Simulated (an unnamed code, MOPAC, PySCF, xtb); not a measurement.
Pair of molecules: C2H2 (SMILES C#C) (first 4 atoms) with C2H2 (SMILES C#C); geometry from B3LYP-D3(BJ)/def2-TZVP, rigid monomers moved along the line of their centres of mass till H4···C6 is 2.45 Å.
(charge 0, multiplicity 1):
```xyz
8

C      0.0274    -0.0638    -1.1616
C     -0.0176     0.0086     0.0329
H      0.0669    -0.1278    -2.2216
H     -0.0559     0.0714     1.0955
C     -0.3570     0.5060     3.5337
C      0.3470    -0.4585     3.4494
H     -0.9815     1.3627     3.6123
H      0.9717    -1.3156     3.3744
```

Counterpoise-corrected where a basis set is named; no monomer relaxation.

The state that PM6, PM7 reach isn't checked; PM7 holds dispersion and hydrogen-bond terms.

Codes used: unnamed code (Gaussian orbitals); MOPAC for PM6, PM7 (differences of heats of formation); PySCF for the dispersion terms; xtb for the GFN methods.

**Question.** One of these levels gives -47.0 meV for the interaction energy. Which?
(A) PM6
(B) PM7
(C) GFN2-xTB
(D) r2SCAN-D3(BJ)/def2-TZVPPD

**Answer.** D, r2SCAN-D3(BJ)/def2-TZVPPD. The others give -4.7 (PM6), -25.3 (PM7), -61.7 (GFN2-xTB)

The unnamed code is a program for electronic structure.
